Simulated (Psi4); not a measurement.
# BH4O− (SMILES [BH3-]O): levels of theory compared

We compute a comparison of 3 runs (PBE0/def2-SVP, PBE0/6-311G**, CCSD(T)/def2-SVPD) of BH4O−. 

The results are computed with Psi4 1.11.

**1. The system as given**

BH4O− has 6 atoms, charge -1, and is taken as a singlet. SMILES: `[BH3-]O`. Geometry: relaxed at GFN2-xTB.

Bond lengths: B1–O2 1.506 Å, B1–H3 1.247 Å, B1–H4 1.218 Å, B1–H5 1.247 Å, O2–H6 0.957 Å. Angles: B1–O2–H6 105.4°, O2–B1–H3 110.8°, O2–B1–H4 108.0°, O2–B1–H5 110.8°, H3–B1–H4 109.7°, H3–B1–H5 107.7°, H4–B1–H5 109.8°.

**2. The energy at PBE0/def2-SVP (run 1)**

Input file bh4o.xyz:

```xyz
6
BH4O
B     -0.074670    -0.173680    -0.316420
O     -0.013550     1.016190     0.603980
H      1.062740    -0.650510    -0.499740
H     -0.542300     0.195170    -1.379270
H     -0.789000    -1.072510     0.169030
H      0.356770     0.685330     1.422430
```

Input file bh4o_ase.py:

```python
import numpy as np
from ase.calculators.psi4 import Psi4
from ase.io import read

atoms = read('bh4o.xyz')
calc = Psi4(atoms=atoms, method='pbe0', basis='def2-SVP', memory='1600MB', num_threads=1, charge=-1, multiplicity=1, label='bh4o')
calc.psi4.set_options({'puream': True, 'e_convergence': 1e-09, 'd_convergence': 1e-08, 'scf_type': 'pk', 'dft_radial_points': 99, 'dft_spherical_points': 590})
atoms.calc = calc

print(f'energy: {atoms.get_potential_energy():.6f} eV')
```

Launch:

```console
$ python bh4o_ase.py
```

bh4o.dat:

```text
[...]
  Running in c1 symmetry.
[...]
  Nuclear repulsion =   33.272252130286205
[...]
  Multiplicity = 1
[...]
  Nalpha       = 9
  Nbeta        = 9
[...]
    Number of basis functions: 48
[...]
   @RKS iter   1:  -102.03918118153641   -3.91519e-01   1.44963e-02 ADIIS/DIIS
[...]
   @RKS iter  10:  -102.29887543033740   -7.10543e-13   2.23783e-09 DIIS
[...]
    Orbital Energies [Eh]
    ---------------------
    Doubly Occupied:
       1A    -18.930679     2A     -6.504244     3A     -0.730418
       4A     -0.279437     5A     -0.198284     6A     -0.111379
       7A     -0.110437     8A     -0.042703     9A     -0.003763
[...]
  @RKS Final Energy:  -102.29887543033740
   => Energetics <=
    Nuclear Repulsion Energy =             33.2722521302862049
    One-Electron Energy =                -209.5983935041674329
    Two-Electron Energy =                  84.8497865405107632
    DFT Exchange-Correlation Energy =     -10.8225205969669318
    Empirical Dispersion Energy =           0.0000000000000000
    VV10 Nonlocal Energy =                  0.0000000000000000
    Total Energy =                       -102.2988754303374037
[...]
 Multipole Moments:
 ------------------------------------------------------------------------------------
     Multipole            Electronic (a.u.)      Nuclear  (a.u.)        Total (a.u.)
 ------------------------------------------------------------------------------------
 L = 1.  Multiply by 2.5417464519 to convert [e a0] to [Debye]
 Dipole X            :         -0.0035897            0.2395688            0.2359791
 Dipole Y            :          2.5316618           -1.8370673            0.6945945
 Dipole Z            :          1.5908215           -0.4962490            1.0945725
 Magnitude           :                                                    1.3176633
[...]
```

The script printed:

```text
energy: -2783.694189 eV
```

Run time: 6.3 s. Hardware: 1 thread of Intel Xeon 6975P-C (Granite Rapids), shared host; peak memory 0.7 GiB.

**3. Energy and forces at PBE0/6-311G(d,p) (run 2)**

Input file bh4o.in:

```
memory 1.6 GB

molecule system {
  -1 1
  B
  O 1 r2
  H 1 r3 2 a3
  H 1 r4 3 a4 2 d4
  H 1 r5 4 a5 3 d5
  H 2 r6 1 a6 4 d6

  r2 = 1.505544
  r3 = 1.246866
  a3 = 110.79883
  r4 = 1.218351
  a4 = 109.7335
  d4 = 119.21777
  r5 = 1.246525
  a5 = 109.76027
  d5 = -118.18543
  r6 = 0.957322
  a6 = 105.37986
  d6 = 179.97447
  units angstrom
  symmetry c1
  no_reorient
  no_com
}

set {
  basis 6-311G**
  puream true
  e_convergence 1e-09
  d_convergence 1e-08
  scf_type pk
  dft_radial_points 99
  dft_spherical_points 590
}

e_tot, wfn = gradient('pbe0', return_wfn=True)
oeprop(wfn, 'LOWDIN_CHARGES', 'DIPOLE', 'QUADRUPOLE')
```

Launch:

```console
$ psi4 -i bh4o.in -o bh4o.out -n 1
```

bh4o.out:

```text
[...]
  Running in c1 symmetry.
[...]
  Nuclear repulsion =   33.272250106991066
[...]
  Multiplicity = 1
[...]
  Nalpha       = 9
  Nbeta        = 9
[...]
    Number of basis functions: 60
[...]
   @RKS iter   1:  -102.12337577065033   -4.00021e-01   1.26362e-02 DIIS/ADIIS
[...]
   @RKS iter  10:  -102.40980614442458   -2.20268e-12   3.79624e-09 DIIS
[...]
    Orbital Energies [Eh]
    ---------------------
    Doubly Occupied:
       1A    -18.922281     2A     -6.496810     3A     -0.753263
       4A     -0.290610     5A     -0.209532     6A     -0.120009
       7A     -0.119391     8A     -0.052368     9A     -0.012481
[...]
  @RKS Final Energy:  -102.40980614442458
   => Energetics <=
    Nuclear Repulsion Energy =             33.2722501069910663
    One-Electron Energy =                -209.6824425336962179
    Two-Electron Energy =                  84.8317951657923004
    DFT Exchange-Correlation Energy =     -10.8314088835117239
    Empirical Dispersion Energy =           0.0000000000000000
    VV10 Nonlocal Energy =                  0.0000000000000000
    Total Energy =                       -102.4098061444245786
[...]
  -Total Gradient:
     Atom            X                  Y                   Z
    ------   -----------------  -----------------  -----------------
       1       -0.005907693176    -0.003553862664    -0.013895802947
       2        0.000512857218     0.000302477989    -0.000926969534
       3        0.000552856718    -0.002961655185     0.004941525792
       4        0.006112080837     0.003577188122     0.004306868007
       5       -0.002374242918     0.001994873653     0.004983794821
       6        0.001104215138     0.000641023462     0.000590598430
[...]
 Multipole Moments:
 ------------------------------------------------------------------------------------
     Multipole            Electronic (a.u.)      Nuclear  (a.u.)        Total (a.u.)
 ------------------------------------------------------------------------------------
 L = 1.  Multiply by 2.5417464519 to convert [e a0] to [Debye]
 Dipole X            :         -0.2790727            0.6865443            0.4074716
 Dipole Y            :         -0.1637355            0.4003046            0.2365691
 Dipole Z            :          2.9860680           -1.7455330            1.2405350
 Magnitude           :                                                    1.3269986
 L = 2.  Multiply by 1.3450342976 to convert [e a0^2] to [Debye ang]
 Quadrupole XX       :        -23.4690791            9.4127563          -14.0563229
 Quadrupole XY       :         -0.5789438            1.2652700            0.6863262
[...]
```

It took 8.1 s on 1 thread of Intel Xeon 6975P-C (Granite Rapids), shared host; peak memory 0.79 GiB.

**4. A single-point energy at CCSD(T)/def2-SVPD (run 3)**

Input file job.py:

```python
import psi4

psi4.set_memory('1600 MB')
psi4.set_num_threads(1)
psi4.core.set_output_file('run.log', False)

m = psi4.geometry("""
-1 1
B     -0.074670    -0.173680    -0.316420
O     -0.013550     1.016190     0.603980
H      1.062740    -0.650510    -0.499740
H     -0.542300     0.195170    -1.379270
H     -0.789000    -1.072510     0.169030
H      0.356770     0.685330     1.422430
units angstrom
symmetry c1
""")

psi4.set_options({
    'basis': 'def2-SVPD',
    'puream': True,
    'e_convergence': 1e-09,
    'd_convergence': 1e-08,
    'scf_type': 'pk',
    'num_frozen_docc': 2,
})

e = psi4.energy("ccsd(t)")
print(f'total energy {e:.8f} hartree = {e * 27.211386:.5f} eV')
for k, v in sorted(psi4.core.scalar_variables().items()):
    print(f'{k:45s} {v:18.10f}')
```

Launch:

```console
$ python job.py
```

run.log:

```text
[...]
  Running in c1 symmetry.
[...]
  Nuclear repulsion =   33.272252130286205
[...]
  Multiplicity = 1
[...]
  Nalpha       = 9
  Nbeta        = 9
[...]
    Number of basis functions: 75
[...]
   @RHF iter   1:  -101.67851890713209   -7.73379e-01   6.68411e-03 ADIIS/DIIS
[...]
   @RHF iter  11:  -101.80796467750831   -2.82796e-12   3.93368e-09 DIIS
[...]
    Orbital Energies [Eh]
    ---------------------
    Doubly Occupied:
       1A    -20.303170     2A     -7.337318     3A     -1.057470
       4A     -0.477136     5A     -0.386854     6A     -0.294768
       7A     -0.286577     8A     -0.186936     9A     -0.157415
[...]
  @RHF Final Energy:  -101.80796467750831
   => Energetics <=
    Nuclear Repulsion Energy =             33.2722521302862049
    One-Electron Energy =                -209.1851457052331966
    Two-Electron Energy =                  74.1049288974386826
    Total Energy =                       -101.8079646775083091
[...]
 Multipole Moments:
 ------------------------------------------------------------------------------------
     Multipole            Electronic (a.u.)      Nuclear  (a.u.)        Total (a.u.)
 ------------------------------------------------------------------------------------
 L = 1.  Multiply by 2.5417464519 to convert [e a0] to [Debye]
 Dipole X            :          0.0075891            0.2395688            0.2471579
 Dipole Y            :          2.4203379           -1.8370673            0.5832706
 Dipole Z            :          1.5515703           -0.4962490            1.0553213
 Magnitude           :                                                    1.2308512
[...]
      * MP2 total energy                      = -102.142237442969872
[...]
      * CCSD total energy                     = -102.167263856965747
[...]
      * CCSD(T) total energy                  = -102.176827366775314
```

Standard output:

```text
total energy -102.17682737 hartree = -2780.37309 eV
(T) CORRECTION ENERGY                              -0.0095635098
CC D1 DIAGNOSTIC                                    0.0344663120
CC D2 DIAGNOSTIC                                    0.1438615854
CC NEW D1 DIAGNOSTIC                                0.0344663120
CC T1 DIAGNOSTIC                                    0.0137119942
CCSD CORRELATION ENERGY                            -0.3592991795
CCSD DOUBLES ENERGY                                -0.3592991795
CCSD ITERATIONS                                    15.0000000000
CCSD OPPOSITE-SPIN CORRELATION ENERGY              -0.2899025277
CCSD SAME-SPIN CORRELATION ENERGY                  -0.0693966518
CCSD SINGLES ENERGY                                 0.0000000000
CCSD TOTAL ENERGY                                -102.1672638570
CCSD(T) CORRELATION ENERGY                         -0.3688626893
CCSD(T) TOTAL ENERGY                             -102.1768273668
CURRENT CORRELATION ENERGY                         -0.3688626893
CURRENT ENERGY                                   -102.1768273668
CURRENT REFERENCE ENERGY                         -101.8079646775
DD SOLVATION ENERGY                                 0.0000000000
HF KINETIC ENERGY                                 101.4223081447
HF POTENTIAL ENERGY                              -203.2302728222
HF TOTAL ENERGY                                  -101.8079646775
HF VIRIAL RATIO                                     2.0038024823
MP2 CORRELATION ENERGY                             -0.3342727655
MP2 DOUBLES ENERGY                                 -0.3342727655
MP2 OPPOSITE-SPIN CORRELATION ENERGY               -0.2577081919
MP2 SAME-SPIN CORRELATION ENERGY                   -0.0765645736
MP2 SINGLES ENERGY                                 -0.0000000000
MP2 TOTAL ENERGY                                 -102.1422374430
NUCLEAR REPULSION ENERGY                           33.2722521303
ONE-ELECTRON ENERGY                              -209.1851457052
PCM POLARIZATION ENERGY                             0.0000000000
PE ENERGY                                           0.0000000000
SCF ITERATION ENERGY                             -101.8079646775
SCF ITERATIONS                                     11.0000000000
SCF TOTAL ENERGY                                 -101.8079646775
TWO-ELECTRON ENERGY                                74.1049288974
```

It took 8.4 s on 1 thread of Intel Xeon 6975P-C (Granite Rapids), shared host; peak memory 0.5 GiB.

**5. The series**

```tsv
run	level	task	frozen core orbitals	energy (Eh)	HOMO energy (eV)	LUMO energy (eV)	HOMO–LUMO gap (eV)	wall time
1	PBE0/def2-SVP	energy	0	-102.298875	-0.10	7.76	7.86	6.3 s
2	PBE0/6-311G**	gradient	0	-102.409806	-0.34	6.92	7.26	8.1 s
3	CCSD(T)/def2-SVPD	energy	2	-102.176827	-4.28	6.21	10.49	8.4 s
```

**6. Summary of results**

| quantity | value |
| --- | --- |
| run 3: total energy | -102.17683 Eh |
| run 3: HOMO energy (Hartree–Fock orbitals) | -4.28 eV |
| run 3: LUMO energy (Hartree–Fock orbitals) | 6.21 eV |
| run 3: HOMO–LUMO gap (to an unbound level, set by the basis) | 10.49 eV |
| run 3: correlation energy (2 core orbitals frozen) | -368.9 mEh |
| run 3: (T) correction | -9.56 mEh |
| run 3: T1 diagnostic | 0.014 |

All runs together took 23 s, the longest 8.4 s.
